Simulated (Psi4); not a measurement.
# HF/3-21G run of AlH3Cl− (SMILES [AlH3-][Cl]), part 2 of 2

Psi4 1.11.

## (3) The triplet: a single-point energy at UHF/3-21G

job.in reads:

```
memory 1.6 GB

molecule geom {
  -1 3
  Al     0.109160    -0.000440    -0.082500
  Cl    -1.562720    -0.002110     1.184250
  H      0.226090     1.478490    -0.704190
  H     -0.160190    -1.106410    -1.218300
  H      1.387660    -0.369540     0.820730
  symmetry c1
  no_reorient
  no_com
}

set {
  basis         3-21G
  reference     uhf
  puream        true
  e_convergence 1e-09
  d_convergence 1e-08
  scf_type      pk
  maxiter       200
}

energy_value, wavefunction = energy('scf', return_wfn=True)
oeprop(wavefunction, 'MAYER_INDICES', 'DIPOLE', 'MULLIKEN_CHARGES')
print_variables()
```

On the command line:

```console
psi4 -i job.in -o job.out -n 1
```

job.out:

```text
Psi4 1.11 release

   => Loading Basis Set <=

    Name: 3-21G
    Role: ORBITAL
    Keyword: BASIS

         ---------------------------------------------------------
                                   SCF
                              UHF Reference
                        1 Threads,   1525 MiB Core
         ---------------------------------------------------------

  ==> Geometry <==

    Molecular point group: c1
    Full point group: C1

    Geometry (in Angstrom), charge = -1, multiplicity = 3:

       Center              X                  Y                   Z               Mass
    ------------   -----------------  -----------------  -----------------  -----------------
         AL           0.109160000000    -0.000440000000    -0.082500000000    26.981538530000
         CL          -1.562720000000    -0.002110000000     1.184250000000    34.968852682000
         H            0.226090000000     1.478490000000    -0.704190000000     1.007825032230
         H           -0.160190000000    -1.106410000000    -1.218300000000     1.007825032230
         H            1.387660000000    -0.369540000000     0.820730000000     1.007825032230

  Running in c1 symmetry.

  Rotational constants: A =      2.35792  B =      0.12073  C =      0.12072 [cm^-1]
  Rotational constants: A =  70688.72917  B =   3619.29272  C =   3619.18666 [MHz]
  Nuclear repulsion =   78.196689782907086

  Charge       = -1
  Multiplicity = 3
  Electrons    = 34
  Nalpha       = 18
  Nbeta        = 16

  ==> Algorithm <==

  SCF Algorithm Type is PK.
  DIIS enabled.
  MOM disabled.
  Fractional occupation disabled.
  Guess Type is SAD.
  Energy threshold   = 1.00e-09
  Density threshold  = 1.00e-08
  Integral threshold = 1.00e-12

  ==> Primary Basis <==

  Basis Set: 3-21G
    Blend: 3-21G
    Number of shells: 20
    Number of basis functions: 32
    Number of Cartesian functions: 32
    Spherical Harmonics?: true
    Max angular momentum: 1

  ==> Integral Setup <==

  Using in-core PK algorithm.
   Calculation information:
      Number of atoms:                   5
      Number of AO shells:              20
      Number of primitives:             39
      Number of atomic orbitals:        32
      Number of basis functions:        32

      Integral cutoff                 1.00e-12
      Number of threads:                 1

  Performing in-core PK
  Using 279312 doubles for integral storage.
  We computed 20202 shell quartets total.
  Whereas there are 22155 unique shell quartets.

  ==> DiskJK: Disk-Based J/K Matrices <==

    J tasked:                  Yes
    K tasked:                  Yes
    wK tasked:                  No
    Memory [MiB]:             1144
    Schwarz Cutoff:          1E-12

  Minimum eigenvalue in the overlap matrix is 3.5767977329E-02.
  Reciprocal condition number of the overlap matrix is 1.0466361951E-02.
    Using symmetric orthogonalization.

  ==> Pre-Iterations <==

  SCF Guess: Superposition of Atomic Densities via on-the-fly atomic UHF (no occupation information).

   -------------------------
    Irrep   Nso     Nmo
   -------------------------
     A         32      32
   -------------------------
    Total      32      32
   -------------------------

  ==> Iterations <==

                        Total Energy        Delta E     RMS |[F,P]|

   @UHF iter SAD:  -699.02885289812298   -6.99029e+02   0.00000e+00
   @UHF iter   1:  -699.40349843790932   -3.74646e-01   5.68559e-03 DIIS/ADIIS
   @UHF iter   2:  -699.43118618444885   -2.76877e-02   2.39829e-03 DIIS/ADIIS
   @UHF iter   3:  -699.43715849627119   -5.97231e-03   1.07577e-03 DIIS/ADIIS
   @UHF iter   4:  -699.44084121949197   -3.68272e-03   5.66511e-04 DIIS/ADIIS
   @UHF iter   5:  -699.44267062872302   -1.82941e-03   2.86998e-04 DIIS/ADIIS
   @UHF iter   6:  -699.44329315970970   -6.22531e-04   1.51530e-04 DIIS/ADIIS
   @UHF iter   7:  -699.44348647553966   -1.93316e-04   1.05232e-04 DIIS/ADIIS
   @UHF iter   8:  -699.44359554696905   -1.09071e-04   9.16430e-05 DIIS
   @UHF iter   9:  -699.44371717604588   -1.21629e-04   8.40144e-05 DIIS
   @UHF iter  10:  -699.44388996066982   -1.72785e-04   8.35479e-05 DIIS
   @UHF iter  11:  -699.44397231891401   -8.23582e-05   7.64575e-05 DIIS
   @UHF iter  12:  -699.44418527121638   -2.12952e-04   5.57956e-05 DIIS
   @UHF iter  13:  -699.44428159551580   -9.63243e-05   6.92242e-05 DIIS
   @UHF iter  14:  -699.44428306274324   -1.46723e-06   2.43095e-05 DIIS
   @UHF iter  15:  -699.44429654623991   -1.34835e-05   1.36314e-05 DIIS
   @UHF iter  16:  -699.44429972287628   -3.17664e-06   5.14969e-06 DIIS
   @UHF iter  17:  -699.44430006398511   -3.41109e-07   2.34509e-06 DIIS
   @UHF iter  18:  -699.44430012070870   -5.67236e-08   7.89272e-07 DIIS
   @UHF iter  19:  -699.44430012623695   -5.52825e-09   3.96738e-07 DIIS
   @UHF iter  20:  -699.44430012728765   -1.05069e-09   2.49339e-07 DIIS
   @UHF iter  21:  -699.44430012794726   -6.59611e-10   8.04438e-08 DIIS
   @UHF iter  22:  -699.44430012797466   -2.73985e-11   5.18102e-08 DIIS
   @UHF iter  23:  -699.44430012799410   -1.94404e-11   1.44682e-08 DIIS
   @UHF iter  24:  -699.44430012799614   -2.04636e-12   4.55718e-09 DIIS
  Energy and wave function converged.

  ==> Post-Iterations <==

   @Spin Contamination Metric:   9.943925380E-03
   @S^2 Expected:                2.000000000E+00
   @S^2 Observed:                2.009943925E+00
   @S   Expected:                1.000000000E+00
   @S   Observed:                1.000000000E+00

    Orbital Energies [Eh]
    ---------------------

    Alpha Occupied:

       1A   -103.884997     2A    -57.889582     3A    -10.280760
       4A     -7.743863     5A     -7.741257     6A     -7.739410
       7A     -4.700081     8A     -3.007594     9A     -3.004569
      10A     -3.001014    11A     -0.892806    12A     -0.533211
      13A     -0.364912    14A     -0.296687    15A     -0.294740
      16A     -0.263451    17A     -0.221060    18A      0.084252

    Alpha Virtual:

      19A      0.316645    20A      0.337334    21A      0.404318
      22A      0.447087    23A      0.537822    24A      0.545899
      25A      0.587087    26A      0.964484    27A      1.024345
      28A      1.029166    29A      1.168522    30A      1.349718
      31A      1.557452    32A      1.575226

    Beta Occupied:

       1A   -103.883077     2A    -57.888708     3A    -10.278057
       4A     -7.741025     5A     -7.738357     6A     -7.737195
       7A     -4.699210     8A     -3.001543     9A     -3.001433
      10A     -3.000581    11A     -0.876499    12A     -0.383371
      13A     -0.283324    14A     -0.263434    15A     -0.256032
      16A     -0.191892

    Beta Virtual:

      17A      0.073730    18A      0.316984    19A      0.355915
      20A      0.369979    21A      0.451203    22A      0.500330
      23A      0.553043    24A      0.564598    25A      0.616448
      26A      0.972821    27A      1.038128    28A      1.039688
      29A      1.183587    30A      1.497428    31A      1.577319
      32A      1.594942

    Final Occupation by Irrep:
              A
    DOCC [    16 ]
    SOCC [     2 ]
    NA   [    18 ]
    NB   [    16 ]

  @UHF Final Energy:  -699.44430012799614

   => Energetics <=

    Nuclear Repulsion Energy =             78.1966897829070859
    One-Electron Energy =               -1132.2824963355294585
    Two-Electron Energy =                 354.6415064246263000
    Total Energy =                       -699.4443001279961436

  UHF NO Occupations:
  HONO-2 :   16  A 1.9958989
  HONO-1 :   17  A 1.0000000
  HONO-0 :   18  A 1.0000000
  LUNO+0 :   19  A 0.0041011
  LUNO+1 :   20  A 0.0006032
  LUNO+2 :   21  A 0.0002157
  LUNO+3 :   22  A 0.0000402

Computation Completed

Properties will be evaluated at   0.000000,   0.000000,   0.000000 [a0]

Properties computed using the SCF density matrix

 Multipole Moments:

 ------------------------------------------------------------------------------------
     Multipole            Electronic (a.u.)      Nuclear  (a.u.)        Total (a.u.)
 ------------------------------------------------------------------------------------

 L = 1.  Multiply by 2.5417464519 to convert [e a0] to [Debye]
 Dipole X            :         44.9051591          -44.7744149            0.1307442
 Dipole Y            :          1.2132167           -0.0737938            1.1394228
 Dipole Z            :        -34.4430848           33.9356829           -0.5074019
 Magnitude           :                                                    1.2541273

 ------------------------------------------------------------------------------------

	total time  =          0 seconds =       0.00 minutes

Properties will be evaluated at   0.000000,   0.000000,   0.000000 [a0]
OEProp: No title given, name of density matrix used for the following properties is 'SCF alpha density'

 Multipole Moments:

 ------------------------------------------------------------------------------------
     Multipole            Electronic (a.u.)      Nuclear  (a.u.)        Total (a.u.)
 ------------------------------------------------------------------------------------

 L = 1.  Multiply by 2.5417464519 to convert [e a0] to [Debye]
 Dipole X            :         44.9051591          -44.7744149            0.1307442
 Dipole Y            :          1.2132167           -0.0737938            1.1394228
 Dipole Z            :        -34.4430848           33.9356829           -0.5074019
 Magnitude           :                                                    1.2541273

 ------------------------------------------------------------------------------------
  Mulliken Charges: (a.u.)
   Center  Symbol    Alpha    Beta     Spin     Total
       1    AL     7.11986  6.05758  1.06229 -0.17744
       2    CL     8.73950  8.76904 -0.02954 -0.50854
       3     H     0.86786  0.04623  0.82163  0.08591
       4     H     0.63615  0.56415  0.07200 -0.20030
       5     H     0.63663  0.56300  0.07363 -0.19963

   Total alpha = 18.00000, Total beta = 16.00000, Total charge = -1.00000

  Mayer Bond Indices:

  Total Bond Index:
  Irrep: 1 Size: 5 x 5

                 1                   2                   3                   4                   5

    1     0.00000000000000     0.33083540347808     0.22044946331672     0.89530656052666     0.89484422701626
    2     0.33083540347808     0.00000000000000     0.00763961601505    -0.00004940942710     0.00018421960622
    3     0.22044946331672     0.00763961601505     0.00000000000000     0.02136963977983     0.02174059263653
    4     0.89530656052666    -0.00004940942710     0.02136963977983     0.00000000000000     0.01521791042978
    5     0.89484422701626     0.00018421960622     0.02174059263653     0.01521791042978     0.00000000000000

  Alpha Contribution:
  Irrep: 1 Size: 5 x 5

                 1                   2                   3                   4                   5

    1     0.00000000000000     0.00003463543780     0.17870346536397     0.44134885394670     0.44105041211384
    2     0.00003463543780     0.00000000000000    -0.00169585441819    -0.00499131415722    -0.00485013762655
    3     0.17870346536397    -0.00169585441819     0.00000000000000     0.00301656594238     0.00301524196096
    4     0.44134885394670    -0.00499131415722     0.00301656594238     0.00000000000000     0.00373625195326
    5     0.44105041211384    -0.00485013762655     0.00301524196096     0.00373625195326     0.00000000000000

  Beta Contribution:
  Irrep: 1 Size: 5 x 5

                 1                   2                   3                   4                   5

    1     0.00000000000000     0.33080076804027     0.04174599795275     0.45395770657996     0.45379381490242
    2     0.33080076804027     0.00000000000000     0.00933547043324     0.00494190473012     0.00503435723277
    3     0.04174599795275     0.00933547043324     0.00000000000000     0.01835307383746     0.01872535067557
    4     0.45395770657996     0.00494190473012     0.01835307383746     0.00000000000000     0.01148165847653
    5     0.45379381490242     0.00503435723277     0.01872535067557     0.01148165847653     0.00000000000000

  Atomic Valences:

 #  #
 Irrep: 1
      1:    2.341435654337716
      2:    0.338609829672246
      3:    0.271199311748136
      4:    0.931844701309178
      5:    0.931986949688797

  Variable Map:
  ----------------------------------------------------------------------------
  "CURRENT ENERGY"           =>    -699.444300127996
  "CURRENT REFERENCE ENERGY" =>    -699.444300127996
  "DD SOLVATION ENERGY"      =>       0.000000000000
  "HF KINETIC ENERGY"        =>     699.341595262052
  "HF POTENTIAL ENERGY"      =>   -1398.785895390048
  "HF TOTAL ENERGY"          =>    -699.444300127996
  "HF VIRIAL RATIO"          =>       2.000146859370
  "NUCLEAR REPULSION ENERGY" =>      78.196689782907
  "ONE-ELECTRON ENERGY"      =>   -1132.282496335529
  "PCM POLARIZATION ENERGY"  =>       0.000000000000
  "PE ENERGY"                =>       0.000000000000
  "SCF ITERATION ENERGY"     =>    -699.444300127996
  "SCF ITERATIONS"           =>      24.000000000000
  "SCF TOTAL ENERGY"         =>    -699.444300127996
  "TWO-ELECTRON ENERGY"      =>     354.641506424626

  Array Variable Map:
  ----------------------------------------------------------------------------
  "CURRENT DIPOLE"           =>       0.130744159474 ... -0.507401915501 1 by 3
  "DIPOLE"                   =>       0.130744159474 ... -0.507401915501 1 by 3
  "SCF DIPOLE"               =>       0.130744159474 ... -0.507401915501 1 by 3
  "SCF TOTAL ENERGIES"       =>    -699.028852898123 ... -699.444300127996 1 by 25

    Psi4 run time: 0:00:00.67
```

It took 1.7 s on 1 thread of Intel Xeon 6975P-C (Granite Rapids), shared host; peak memory 0.18 GiB.

## (4) Outcome

What follows sums up all 2 parts.

Level: HF/3-21G.

| quantity | value |
| --- | --- |
| singlet: total energy | -699.70430 Eh |
| singlet: HOMO energy | -5.41 eV |
| singlet: LUMO energy | 8.26 eV |
| singlet: HOMO–LUMO gap (to an unbound level, set by the basis) | 13.67 eV |
| singlet: largest force on an atom | 3.649 eV/Å |
| triplet: total energy | -699.44430 Eh |
| triplet: HOMO energy (highest over α and β) | 2.29 eV |
| triplet: ⟨S²⟩ | 2.010 |
| vertical energy of the triplet above the singlet | 7.075 eV |

What this shows: At this shape the triplet lies 7.07 eV (683 kJ/mol) above the singlet. For an anion a state so high probably lies above electron detachment. The largest force (singlet) is 3.65 eV/Å: the shape isn't a stationary point for this species at this level. Mulliken charges (singlet) run from -0.69 on Cl2 to +0.75 on Al1; they depend strongly on the basis. Mulliken charges (triplet) run from -0.51 on Cl2 to +0.09 on H3. The HOMO (triplet) lies at positive energy, 2.29 eV: the electron is unbound at this level or held by a compact basis; values depend on the basis.
